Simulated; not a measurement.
C2Cl2O at its PBE0-D4/def2-TZVP geometry, where that method's forces vanish. The species carries charge 0 and has multiplicity 1. The bonds changed during the relaxation, so this is another structure than the one it started from.

```
atom    x (Å)    y (Å)    z (Å)
 Cl1  -1.5358   0.5746   1.0588
  C2   0.8661  -0.0606   0.2199
  C3  -0.4051   0.0283  -0.1029
 Cl4  -0.9090  -0.4037  -1.6795
  O5   1.9838  -0.1387   0.5037
```

(1) For each bond, give half the difference of the two atoms' forces along it (eV/Å; positive pushes the atoms apart) under PBE-D4, r2SCAN-D4, B3LYP-D4, ωB97M-V in def2-TZVPP. (An estimate is asked.)

## Answers

(1) The calculation gave: 
| bond | length (Å) | PBE-D4 | r2SCAN-D4 | B3LYP-D4 | ωB97M-V |
| --- | --- | --- | --- | --- | --- |
| Cl1–C3 | 1.711 | 0.14 | 0.11 | 0.30 | 0.18 |
| C2–C3 | 1.314 | -0.36 | -0.23 | -0.33 | -0.10 |
| C2–O5 | 1.156 | 1.31 | 0.54 | 0.32 | -0.01 |
| C3–Cl4 | 1.711 | 0.14 | 0.11 | 0.30 | 0.18 |

B3LYP here is the variant with VWN-RPA as its local correlation; programs differ in this.

Results of the Gaussian-basis code of the program.

Wall-clock times of runs on this molecule (5 atoms): PBE-D4/def2-TZVPP single point, 0.95 s; B3LYP-D4/def2-TZVPP single point, 1.6 s; wB97M-V/def2-TZVPP single point, 3.6 s; PBE0-D4/def2-TZVP vibrational analysis, 20 s. They ran on 2 threads of AMD EPYC 9R45. The hosts were shared, and the program was a development build.
